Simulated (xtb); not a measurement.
xtb was given this input for trimethylamine. It sets four unpaired electrons at a fixed geometry, so this is a highly excited state (the ground state is a closed-shell singlet), and thermal smearing fills its near-degenerate frontier levels fractionally:
```
$ xtb mol.xyz --gfn 2 --chrg 0 --uhf 4 --json

# file mol.xyz
13

C     -0.35760000     1.30020000     0.29480000
N     -0.13680000    -0.12320000     0.43870000
C      1.26680000    -0.45270000     0.30920000
C     -0.94200000    -0.87700000    -0.49870000
H     -0.06670000     1.67800000    -0.69890000
H      0.22140000     1.82880000     1.05040000
H     -1.41340000     1.51470000     0.45250000
H      1.67370000    -0.20010000    -0.68350000
H      1.39910000    -1.52030000     0.47740000
H      1.83160000     0.09110000     1.06470000
H     -0.69290000    -0.65480000    -1.54910000
H     -0.79050000    -1.94100000    -0.32350000
H     -1.99270000    -0.64360000    -0.33410000
```

Problem. What does this run give for the partial charges in atom order, total energy, dipole moment?

Solution. 
```json
{
 "partial_charges_in_atom_order": "C1 -0.11, N2 -0.15, C3 -0.11, C4 -0.11, H5 0.06, H6 0.05, H7 0.05, H8 0.06, H9 0.05, H10 0.05, H11 0.06, H12 0.05, H13 0.05",
 "total_energy": "-12.9594 Eh",
 "dipole_moment": "0.66 D"
}
```
